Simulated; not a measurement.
Trial structure: [formaldehyde]+ (intended: bonds C1–O2, C1–H3, C1–H4), bond C1-H3 stretched by 1.4 A.

```xyz
4

C      0.2394     0.2555    -0.0004
O      1.4119     0.0416    -0.0046
H     -1.4704    -1.5722     0.0023
H     -0.1810     1.2751     0.0026
```
Charge +1, spin multiplicity 2.

Task: Does this structure survive relaxation with frozen-core CCSD(T)/def2-TZVP, unrestricted, and what comes out?

Result: After 14 energy evaluations the energy has fallen by 1.32 eV and it ends as a complex of CHO + H (closest contact H3···H4 2.8 Å, total charge +1). The end point (Cs): minimum of the loosely bound pieces.

Final geometry:
```xyz
4

C      0.5193     0.4890    -0.0010
O      1.4664    -0.0932    -0.0050
H     -1.5813    -1.4748     0.0029
H     -0.4046     1.0789     0.0030
```

Another start of this set ends 1.12 eV lower at this level (the intended structure, bonds C1–O2, C1–H3, C1–H4; C2v). At the end point <S²> of the reference = 0.75. Which piece holds the charge and spin is not read from the run. Distances between the pieces and their soft modes are only loosely converged. Bonds are judged by distance (1.2 times the sum of covalent radii, 1.32 for bridging hydrogen, 1.5 where pieces are held stiffly; atoms across a flat four-ring of two O, N, S or halogen bridges, and doubly bridged s-block atoms, are not joined).
